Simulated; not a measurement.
## Molecular dynamics of C2H6O2S

Input file:

```yaml
crystal:
  periodic: [false, false, false]
  atoms:
    - { symbol: C, position_ang: [0.612195, 0.74699, -1.459458] }
    - { symbol: S, position_ang: [0.854363, -1.101413, -1.120159] }
    - { symbol: H, position_ang: [1.356878, 1.082145, -2.181414] }
    - { symbol: H, position_ang: [0.746992, 1.227041, -0.489394] }
    - { symbol: H, position_ang: [-0.401295, 0.92737, -1.821516] }
    - { symbol: H, position_ang: [0.247697, -1.586444, -2.257372] }
    - { symbol: O, position_ang: [-0.971733, -1.147625, 1.580827] }
    - { symbol: C, position_ang: [-0.719442, 0.046121, 2.178852] }
    - { symbol: O, position_ang: [0.00723, 0.939414, 1.726114] }
    - { symbol: H, position_ang: [-0.475333, -1.239499, 0.714233] }
    - { symbol: H, position_ang: [-1.257451, 0.105901, 3.129387] }
basis:
  gaussian: { orbitals: "6-31G" }
hamiltonian:
  xc: r2scan
md:
  timestep: 0.5
  n_steps: 248
  ensemble: nvt_langevin
  temperature: 300.0
  initial_velocities: maxwell_boltzmann
  seed: 261628
  friction: 0.01
```

Run as:

```bash
$ dft run input.yaml --threads 1 --pin off --max-ram 2048MiB --backend cpu --events-out ev --progress --plain --runs-dir out
```

It starts from a relaxed structure.

Output, in part (one step line in 9, the closing report, with atoms numbered from 0):

```
md step     0: t =     0.00 fs  T =   272.7 K  F+E_penalty+E_count = -17093.86855537 eV  E_kin = 0.387780 eV  (25 SCF iters)
md step     9: t =     4.50 fs  T =   159.7 K  F+E_penalty+E_count = -17093.69644586 eV  E_kin = 0.227044 eV  (30 SCF iters)
md step    18: t =     9.00 fs  T =   116.3 K  F+E_penalty+E_count = -17093.59033685 eV  E_kin = 0.165362 eV  (31 SCF iters)
md step    27: t =    13.50 fs  T =   247.6 K  F+E_penalty+E_count = -17093.77643729 eV  E_kin = 0.352117 eV  (30 SCF iters)
md step    36: t =    18.00 fs  T =   189.3 K  F+E_penalty+E_count = -17093.67682865 eV  E_kin = 0.269116 eV  (30 SCF iters)
md step    45: t =    22.50 fs  T =   182.4 K  F+E_penalty+E_count = -17093.64073088 eV  E_kin = 0.259287 eV  (30 SCF iters)
md step    54: t =    27.00 fs  T =   259.1 K  F+E_penalty+E_count = -17093.77348892 eV  E_kin = 0.368383 eV  (30 SCF iters)
md step    63: t =    31.50 fs  T =   245.2 K  F+E_penalty+E_count = -17093.74013595 eV  E_kin = 0.348624 eV  (30 SCF iters)
md step    72: t =    36.00 fs  T =   162.9 K  F+E_penalty+E_count = -17093.61188372 eV  E_kin = 0.231651 eV  (30 SCF iters)
md step    81: t =    40.50 fs  T =   293.7 K  F+E_penalty+E_count = -17093.77115533 eV  E_kin = 0.417669 eV  (30 SCF iters)
md step    90: t =    45.00 fs  T =   229.2 K  F+E_penalty+E_count = -17093.66312329 eV  E_kin = 0.325924 eV  (30 SCF iters)
md step    99: t =    49.50 fs  T =   201.6 K  F+E_penalty+E_count = -17093.64301658 eV  E_kin = 0.286710 eV  (31 SCF iters)
md step   108: t =    54.00 fs  T =   310.2 K  F+E_penalty+E_count = -17093.69585087 eV  E_kin = 0.441127 eV  (30 SCF iters)
md step   117: t =    58.50 fs  T =   209.3 K  F+E_penalty+E_count = -17093.52342938 eV  E_kin = 0.297553 eV  (30 SCF iters)
md step   126: t =    63.00 fs  T =   231.3 K  F+E_penalty+E_count = -17093.48700013 eV  E_kin = 0.328937 eV  (30 SCF iters)
md step   135: t =    67.50 fs  T =   406.8 K  F+E_penalty+E_count = -17093.65420604 eV  E_kin = 0.578346 eV  (31 SCF iters)
md step   144: t =    72.00 fs  T =   344.7 K  F+E_penalty+E_count = -17093.52864447 eV  E_kin = 0.490070 eV  (30 SCF iters)
md step   153: t =    76.50 fs  T =   263.1 K  F+E_penalty+E_count = -17093.44480189 eV  E_kin = 0.374154 eV  (30 SCF iters)
md step   162: t =    81.00 fs  T =   318.8 K  F+E_penalty+E_count = -17093.53322130 eV  E_kin = 0.453348 eV  (30 SCF iters)
md step   171: t =    85.50 fs  T =   283.2 K  F+E_penalty+E_count = -17093.46259429 eV  E_kin = 0.402687 eV  (30 SCF iters)
md step   180: t =    90.00 fs  T =   291.9 K  F+E_penalty+E_count = -17093.42281287 eV  E_kin = 0.415009 eV  (30 SCF iters)
md step   189: t =    94.50 fs  T =   329.3 K  F+E_penalty+E_count = -17093.51737460 eV  E_kin = 0.468161 eV  (30 SCF iters)
md step   198: t =    99.00 fs  T =   326.6 K  F+E_penalty+E_count = -17093.49337348 eV  E_kin = 0.464415 eV  (30 SCF iters)
md step   207: t =   103.50 fs  T =   375.5 K  F+E_penalty+E_count = -17093.48605186 eV  E_kin = 0.533859 eV  (30 SCF iters)
md step   216: t =   108.00 fs  T =   436.1 K  F+E_penalty+E_count = -17093.45089595 eV  E_kin = 0.620111 eV  (30 SCF iters)
md step   225: t =   112.50 fs  T =   303.9 K  F+E_penalty+E_count = -17093.28632558 eV  E_kin = 0.432090 eV  (30 SCF iters)
md step   234: t =   117.00 fs  T =   304.1 K  F+E_penalty+E_count = -17093.25318840 eV  E_kin = 0.432420 eV  (30 SCF iters)
md step   243: t =   121.50 fs  T =   472.5 K  F+E_penalty+E_count = -17093.51929620 eV  E_kin = 0.671780 eV  (30 SCF iters)
md step   248: t =   124.00 fs  T =   401.6 K  F+E_penalty+E_count = -17093.43669764 eV  E_kin = 0.571031 eV  (26 SCF iters)
Total energy: -17093.43670509 eV, -628.1722125645 hartree
Atom 0 at     0.311988     0.451345    -1.667945 Å, force    -1.599710    -0.057372     1.686800 eV/Å
Atom 1 at     0.635854    -1.413605    -1.389027 Å, force     1.545607     1.457833     2.805163 eV/Å
Atom 2 at    -0.782946     0.625002    -1.905733 Å, force     1.249657    -0.229504     0.004509 eV/Å
Atom 3 at     0.980550     0.822606    -2.426786 Å, force     0.229853     0.317729    -0.136547 eV/Å
Atom 4 at     0.468250     0.868025    -0.614000 Å, force     0.127272    -0.269892    -1.570640 eV/Å
Atom 5 at     0.049626    -1.953636    -2.380149 Å, force    -1.588177    -1.121807    -2.560324 eV/Å
Atom 6 at    -0.778185    -1.119772     1.982406 Å, force     1.146438     0.778824    -1.498491 eV/Å
Atom 7 at    -0.466230     0.169577     2.365029 Å, force    -0.778868    -0.230357     1.720957 eV/Å
Atom 8 at     0.142874     1.036531     1.730075 Å, force    -0.164578    -0.512222    -0.126514 eV/Å
Atom 9 at    -0.352345    -1.254050     1.065236 Å, force    -0.592663    -0.405520     0.583579 eV/Å
Atom 10 at    -0.878577     0.274806     3.409588 Å, force     0.425170     0.272287    -0.908491 eV/Å
Dipole moment:    -0.274785     0.000256    -0.344000 e Å
```

All steps were run. The mean temperature of the second half is 11 % above the set value. A run of 0.12 ps of so small a system gives no equilibrium averages. Limits of this set-up: no polarisation functions.

The same pairs are bonded in the first frame and the last. Pairs count as bonded within 1.25 times the sum of covalent radii (0.12 Å more for H–H).

Last frame:

```xyz
11
Properties=species:S:1:pos:R:3
C 0.312 0.451 -1.668
S 0.636 -1.414 -1.389
H -0.783 0.625 -1.906
H 0.981 0.823 -2.427
H 0.468 0.868 -0.614
H 0.050 -1.954 -2.380
O -0.778 -1.120 1.982
C -0.466 0.170 2.365
O 0.143 1.036 1.730
H -0.352 -1.254 1.065
H -0.879 0.275 3.410
```

Run time: 21 min on 1 thread of Arm Neoverse V2 (shared host), peak memory 0.13 GiB.
